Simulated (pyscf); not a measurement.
Multi-bond step: HO–SiH₃ + HO–In(OH)–OH → HO–SiH₂–O–In(OH)–OH + H₂

Gas phase, singlet surface, charge 0. Bonds broken: O1–H5, In2–O8, Si9–H11. Bonds formed: O1–In2, H5–H11, O8–Si9. Single points on ωB97X-D3(BJ)/def2-SVP structures (PySCF, gas phase).

Transition state (Å):

```xyz
13

O     -0.4480     0.8081    -0.7209
In     0.5273    -1.0468    -0.3804
O      2.4979    -0.9320    -0.2271
O     -0.5097    -2.6110    -1.0206
H     -1.0963     1.7826    -0.9659
H      2.7806    -0.0329    -0.0208
H     -1.3313    -2.3335    -1.4437
O     -0.4150    -0.2779     1.4532
Si    -1.2248     1.1951     0.7593
H     -0.7666    -0.7262     2.2285
H     -1.7576     2.4440    -0.4295
H     -2.6345     0.8080     1.0209
H     -0.6619     2.2297     1.6583
```

One imaginary mode, 1530i cm⁻¹; descent along it reached the two sides named, in the forms told below.

| bond | change | reactant side (Å) | saddle | product side |
|---|---|---|---|---|
| O1–H5 | breaks | 0.964 | 1.196 | 2.433 |
| In2–O8 | breaks | 2.095 | 2.200 | 2.343 |
| Si9–H11 | breaks | 1.526 | 1.805 | 4.3 |
| O1–In2 | forms | 2.190 | 2.123 | 2.077 |
| H5–H11 | forms | 2.289 | 1.078 | 0.762 |
| O8–Si9 | forms | 2.007 | 1.818 | 1.732 |

Electronic energies relative to the separated reactants (kcal/mol):

| level | barrier | reaction energy | reverse barrier |
|---|---|---|---|
| ωB97X-D3(BJ)/def2-TZVP | 1.9 | -35.1 | 37.0 |
| PBE/def2-TZVP | 5.4 | -26.1 | 31.6 |
| r²SCAN/def2-TZVP | 1.6 | -32.2 | 33.8 |
| B3LYP-D3(BJ)/def2-TZVP | 6.7 | -30.1 | 36.8 |
| PBE0-D3(BJ)/def2-TZVP | 2.9 | -29.5 | 32.4 |
| M06-2X/def2-TZVP | 1.4 | -36.1 | 37.6 |
| ωB97M-D3(BJ)/def2-TZVP | 5.4 | -30.7 | 36.1 |
| HF/def2-TZVP | 21.9 | -28.8 | 50.7 |

With ωB97M-D3(BJ)/def2-TZVP energies and thermal terms (ideal gas, 1 atm, RRHO with modes under 100 cm⁻¹ raised to 100, one conformer, R ln 2 for chiral ones without a mode under 150 cm⁻¹), in kcal/mol:

```csv
T (K),ΔH‡,ΔG‡,ΔH,ΔG
298,3.8,17.0,-33.1,-28.7
600,4.0,30.3,-31.9,-24.8
900,4.7,43.4,-31.0,-21.5
1200,5.5,56.2,-30.3,-18.4
```

On the reactant side the descent ends in an adduct with a In–O, O–Si contact, 21.6 kcal/mol under the separated species and 23.5 kcal/mol under the saddle at ωB97X-D3(BJ)/def2-TZVP. On the product side the descent ends in an adduct with a In–O contact (not fully relaxed), 0.9 kcal/mol under the separated species and 37.8 kcal/mol under the saddle at ωB97X-D3(BJ)/def2-TZVP. What is counted as formed (In–O, O–Si) is already present as a longer contact in the reactant adduct; forming that adduct is a step of its own. What is counted as broken (In–O) persists as a longer contact in the product adduct and in the free product; parting that adduct only releases H₂. At the saddle there is also a short H–Si contact that neither side keeps. The same reactants have a lower exit, to HO–In(OH)–O–SiH₃ + H₂O (highest point, the separated products, at -4.2 kcal/mol at ωB97M-D3(BJ), against +5.4 kcal/mol here). HO–SiH₂–O–In(OH)–OH is closed by a dative In–O contact into a four-membered In–O–Si–O ring; In and Si come close across the ring but aren't bonded. This is the saddle that the search found; another between the same sides may lie lower. Elements past Kr carry the def2 core potentials, without spin-orbit coupling.
